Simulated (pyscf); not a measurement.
`[SiH3][AsH2]` + `[SiH2]` [singlet] → `[SiH3][SiH2][AsH2]`, an insertion (singlet surface; As–Si broken, As–Si, Si–Si formed overall). The saddle used here leads down to a minimum 44.3 kcal/mol above this product, so the barrier is that of a step to that minimum and isn't shown to be that of the whole insertion; the reaction energy is that of the full reaction. Optimised with ωB97X-D3(BJ)/def2-SVP in PySCF. MP2 and CC: frozen core, UHF for open shells. ΔMP2 is the change of the MP2 total energy from the triple- to the quadruple-zeta basis. Energies in kcal/mol from the separated reactants.

Small-basis levels: PySCF, no dispersion term, spherical d functions. AM1 to PM7: differences of heats of formation from MOPAC. Cost: rough CPU time at the saddle relative to B3LYP/6-31G*+LANL2DZ, from one job on a shared machine.

| level | barrier | reaction energy | cost |
|---|---|---|---|
| HF/3-21G | 27.1 | -45.6 | 0.09 |
| HF/6-31G*+LANL2DZ | … | -50.7 | 0.1 |
| MP2/6-31G*+LANL2DZ | 15.4 | -58.6 | 0.1 |
| PBE/6-31G*+LANL2DZ | 1.2 | -60.5 | 2 |
| B3LYP/LANL2DZ | 19.4 | -56.5 | 0.6 |
| B3LYP/6-31G*+LANL2DZ | 12.2 | -54.5 | 1 |
| M06-2X/6-31G*+LANL2DZ | 6.1 | -57.6 | 2 |
| B3LYP/def2-SVP | 8.9 | -54.3 | 1 |
| AM1 | 12.4 | -60.2 | – |
| PM3 | … | -67.8 | – |
| PM6 | -7.8 | -65.9 | – |
| PM7 | 16.6 | -71.3 | – |
| CCSD(T)/def2-TZVPP + ΔMP2(QZVPP) | … | -57.5 | – |

Fill in the missing entries.


- HF/6-31G*+LANL2DZ, barrier: 27.8
- PM3, barrier: -18.3
- CCSD(T)/def2-TZVPP + ΔMP2(QZVPP), barrier: 3.9

Against the last row the barrier runs from -22.2 (PM3) to +23.9 kcal/mol (HF/6-31G*+LANL2DZ). At PM3, PM6 this geometry lies under one side, so the entry may be no barrier of that level: it is a single point on another level's saddle. CCSD(T)/def2-TZVPP + ΔMP2(QZVPP) has limits of its own. On the reactant side the descent ends in an adduct with a H–Si contact, 13.2 kcal/mol under the separated species and 10.5 kcal/mol under the saddle at ωB97X-D3(BJ)/def2-TZVP. On the product side the descent ends in another minimum, of other shape or electronic state, 44.3 kcal/mol over the product H₃Si–SiH₂–AsH₂ and 17.6 kcal/mol under the saddle at ωB97X-D3(BJ). At ωB97X-D3(BJ) the barrier from the zero used here is -2.7 kcal/mol. H₃Si–SiH₂–AsH₂ lies 7.4 kcal/mol over its isomer H₃Si–AsH–SiH₃ (electronic energy, ωB97M-D3(BJ)). One saddle was located; it need not be the lowest between these sides. The CCSD(T) − MP2 part came from the unnamed code, without density fitting, on the same reference. The frozen core leaves the outer d or s,p core shells of the metals and heavy elements correlated in the MP2 and CC values, and def2-TZVPP describes them poorly, which can shift differences by a few kcal/mol. In the def2 sets elements up to Kr have no core potential.
